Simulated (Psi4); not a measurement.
# UOMP2/aug-cc-pVDZ (density fitting for correlation) run of BH2SO (SMILES O[B]S)

What is the vertical doublet–quartet gap of BH2SO at UOMP2/aug-cc-pVDZ (density fitting for correlation)? 

The results are computed with Psi4 1.11.

1 further run of the same task is left out (set aside as unsound or not needed).

**1. The structure to begin with**

BH2SO has 5 atoms, charge 0, and is taken as a doublet. SMILES: `O[B]S`. The coordinates come from a PBE0-D4/def2-TZVP relaxation. This is a higher conformer, about 7 kJ/mol above the lowest found by a separate search.

Bond lengths: O1–B2 1.334 Å, B2–S3 1.785 Å, O1–H4 0.966 Å, S3–H5 1.356 Å. Angles: O1–B2–S3 132.0°, B2–O1–H4 116.7°, B2–S3–H5 99.8°.

**2. The energy at UOMP2/aug-cc-pVDZ (density fitting for correlation)**

Contents of bh2os.json:

```json
{
 "schema_name": "qcschema_input",
 "schema_version": 1,
 "molecule": {
  "schema_name": "qcschema_molecule",
  "schema_version": 2,
  "symbols": ["O", "B", "S", "H", "H"],
  "geometry": [-2.44662841, -0.10336802, -0.8231647, -0.85850258, 1.56015789, 0.20730296, 2.36933862, 1.31184788, 1.15481163, -1.78975961, -1.77634256, -1.14271739, 2.81966035, -1.13119006, 0.52572181],
  "molecular_charge": 0,
  "molecular_multiplicity": 2,
  "fix_symmetry": "c1"
 },
 "driver": "energy",
 "model": {
  "method": "omp2",
  "basis": "aug-cc-pVDZ"
 },
 "keywords": {
  "reference": "uhf",
  "puream": true,
  "e_convergence": 1e-09,
  "d_convergence": 1e-08,
  "scf_type": "pk",
  "num_frozen_docc": 7,
  "maxiter": 200
 }
}
```

Run with:

```console
$ psi4 --qcschema bh2os.json -n 1 --memory 1600MB
```

stdout:

```text
[...]
  Running in c1 symmetry.
[...]
  Nuclear repulsion =   80.849772412487340
[...]
  Multiplicity = 2
[...]
  Nalpha       = 16
  Nbeta        = 15
[...]
    Number of basis functions: 91
[...]
   @UHF iter   1:  -498.17058581960453   -6.36751e-01   5.01551e-03 DIIS/ADIIS
[...]
   @UHF iter  15:  -498.27797590346950   -3.97904e-12   7.47244e-09 DIIS
[...]
   @S^2 Observed:                7.554868981E-01
[...]
    Orbital Energies [Eh]
    ---------------------
    Alpha Occupied:
       1A    -91.970986     2A    -20.610461     3A     -8.975363
       4A     -7.685693     5A     -6.656921     6A     -6.655724
       7A     -6.653760     8A     -1.404561     9A     -1.000400
      10A     -0.794544    11A     -0.645073    12A     -0.613797
      13A     -0.572332    14A     -0.483709    15A     -0.401341
      16A     -0.343847
    Alpha Virtual:
      17A      0.030540    18A      0.053658    19A      0.057957
      20A      0.061516    21A      0.074321    22A      0.092779
      23A      0.116823    24A      0.120207    25A      0.153787
[...]
  @UHF Final Energy:  -498.27797590346950
   => Energetics <=
    Nuclear Repulsion Energy =             80.8497724124873400
    One-Electron Energy =                -847.7650237544389711
    Two-Electron Energy =                 268.6372754384821064
    Total Energy =                       -498.2779759034694962
  UHF NO Occupations:
  HONO-2 :   14  A 1.9991534
  HONO-1 :   15  A 1.9985506
[...]
 Multipole Moments:
 ------------------------------------------------------------------------------------
     Multipole            Electronic (a.u.)      Nuclear  (a.u.)        Total (a.u.)
 ------------------------------------------------------------------------------------
 L = 1.  Multiply by 2.5417464519 to convert [e a0] to [Debye]
 Dipole X            :         -0.4909937            0.7379454            0.2469517
 Dipole Y            :          1.7161059           -2.6623430           -0.9462371
 Dipole Z            :          0.3862655           -0.6066986           -0.2204332
 Magnitude           :                                                    1.0024672
[...]
	Warning: cc_lambda option is changed to TRUE
	For this residual convergence, default PCG convergence is:     1.00e-07
[...]
	DF-SCS-MP2 Total Energy (a.u.)     :  -498.67128735967935
	DF-SOS-MP2 Total Energy (a.u.)     :  -498.66564847395824
[...]
	DF-SCS-OMP2 Total Energy (a.u.)    :  -498.67642058373025
	DF-SOS-OMP2 Total Energy (a.u.)    :  -498.63928654655456
	DF-SCS(N)-OMP2 Total Energy (a.u.) :  -498.46646353971272
[...]
	DF-OMP2 Total Energy (a.u.)        :  -498.68920687090485
[...]
```

The result, in JSON:

```text
{
 "driver": "energy",
 "model": {
  "method": "omp2",
  "basis": "aug-cc-pVDZ"
 },
 "success": true,
 "return_result": -498.68920687090485,
 "properties": {
  "calcinfo_nbasis": 91,
  "calcinfo_nmo": 91,
  "calcinfo_nalpha": 16,
  "calcinfo_nbeta": 15,
  "calcinfo_natom": 5,
  "nuclear_repulsion_energy": 80.84977241248734,
  "return_energy": -498.68920687090485,
  "scf_one_electron_energy": -847.765023754439,
  "scf_two_electron_energy": 268.6372754384821,
  "scf_dipole_moment": [0.2469517287247176, -0.9462370783498952, -0.22043315750700138],
  "scf_total_energy": -498.2779759034695,
  "scf_iterations": 15,
  "mp2_same_spin_correlation_energy": -0.10637955804523276,
  "mp2_opposite_spin_correlation_energy": -0.29820966960673834,
  "mp2_singles_energy": 0.0,
  "mp2_doubles_energy": -0.40458922765197114,
  "mp2_correlation_energy": -0.40458922765196803,
  "mp2_total_energy": -498.68256513112146
 }
}
```

Run time: 41 s. Hardware: 1 thread of AMD EPYC 7B13 (Zen 3), shared host; peak memory 0.4 GiB.

**3. The quartet at the same level**

Contents of job.in:

```
memory 1600 MB

molecule geom {
  0 4
  O     -1.294700    -0.054700    -0.435600
  B     -0.454300     0.825600     0.109700
  S      1.253800     0.694200     0.611100
  H     -0.947100    -0.940000    -0.604700
  H      1.492100    -0.598600     0.278200
  symmetry c1
  no_reorient
  no_com
}

set {
  basis           aug-cc-pVDZ
  reference       uhf
  puream          true
  e_convergence   1e-09
  d_convergence   1e-08
  scf_type        pk
  num_frozen_docc 7
  maxiter         200
}

energy("omp2")
```

Run with:

```console
$ psi4 job.in job.out -n 1
```

job.out:

```text
[...]
  Running in c1 symmetry.
[...]
  Nuclear repulsion =   80.849772422660863
[...]
  Multiplicity = 4
[...]
  Nalpha       = 17
  Nbeta        = 14
[...]
    Number of basis functions: 91
[...]
   @UHF iter   1:  -497.92835038414148   -3.94516e-01   5.74749e-03 ADIIS/DIIS
[...]
   @UHF iter  15:  -498.08290279985772   -3.29692e-12   6.75836e-09 DIIS
[...]
   @S^2 Observed:                3.769711106E+00
[...]
    Orbital Energies [Eh]
    ---------------------
    Alpha Occupied:
       1A    -92.086224     2A    -20.555863     3A     -9.086475
       4A     -7.601797     5A     -6.782003     6A     -6.762926
       7A     -6.761612     8A     -1.358884     9A     -1.107260
      10A     -0.752505    11A     -0.678790    12A     -0.616049
      13A     -0.591529    14A     -0.537144    15A     -0.529838
      16A     -0.314133    17A     -0.191447
    Alpha Virtual:
      18A      0.022431    19A      0.052087    20A      0.064964
      21A      0.065151    22A      0.076866    23A      0.088358
      24A      0.104493    25A      0.121824    26A      0.132707
[...]
  @UHF Final Energy:  -498.08290279985772
   => Energetics <=
    Nuclear Repulsion Energy =             80.8497724226608625
    One-Electron Energy =                -846.7583073685032105
    Two-Electron Energy =                 267.8256321459846276
    Total Energy =                       -498.0829027998577203
  UHF NO Occupations:
  HONO-2 :   15  A 1.0000000
  HONO-1 :   16  A 1.0000000
[...]
 Multipole Moments:
 ------------------------------------------------------------------------------------
     Multipole            Electronic (a.u.)      Nuclear  (a.u.)        Total (a.u.)
 ------------------------------------------------------------------------------------
 L = 1.  Multiply by 2.5417464519 to convert [e a0] to [Debye]
 Dipole X            :        -13.3676155           15.0737784            1.7061629
 Dipole Y            :        -26.1891544           25.0558787           -1.1332757
 Dipole Z            :        -12.1269194           12.3111878            0.1842684
 Magnitude           :                                                    2.0565166
[...]
	Warning: cc_lambda option is changed to TRUE
	For this residual convergence, default PCG convergence is:     1.00e-07
[...]
	DF-SCS-MP2 Total Energy (a.u.)     :  -498.44819254524469
	DF-SOS-MP2 Total Energy (a.u.)     :  -498.44138160542701
[...]
	DF-SCS-OMP2 Total Energy (a.u.)    :  -498.45445359026041
	DF-SOS-OMP2 Total Energy (a.u.)    :  -498.41809091987460
	DF-SCS(N)-OMP2 Total Energy (a.u.) :  -498.26443694219591
[...]
	DF-OMP2 Total Energy (a.u.)        :  -498.46957078493426
[...]
```

Run time: 47 s. Hardware: 1 thread of AMD EPYC 7B13 (Zen 3), shared host; peak memory 0.41 GiB.

**4. Results**

At UOMP2/aug-cc-pVDZ (density fitting for correlation), 7 core orbitals frozen:

| quantity | value |
| --- | --- |
| doublet: total energy | -498.68921 Eh |
| doublet: HOMO energy (Hartree–Fock orbitals) (highest over α and β) | -9.36 eV |
| doublet: LUMO energy (Hartree–Fock orbitals) (lowest over α and β) | 0.64 eV |
| doublet: correlation energy (7 core orbitals frozen) | -411.2 mEh |
| doublet: ⟨S²⟩ of the reference determinant | 0.755 |
| quartet: total energy | -498.46957 Eh |
| quartet: HOMO energy (Hartree–Fock orbitals) (highest over α and β) | -5.21 eV |
| quartet: LUMO energy (Hartree–Fock orbitals) (lowest over α and β) | -1.64 eV |
| quartet: correlation energy (7 core orbitals frozen) | -386.7 mEh |
| quartet: ⟨S²⟩ of the reference determinant | 3.770 |
| vertical energy of the quartet above the doublet | 5.977 eV |

In words: At this shape the quartet lies 5.98 eV (138 kcal/mol) above the doublet.
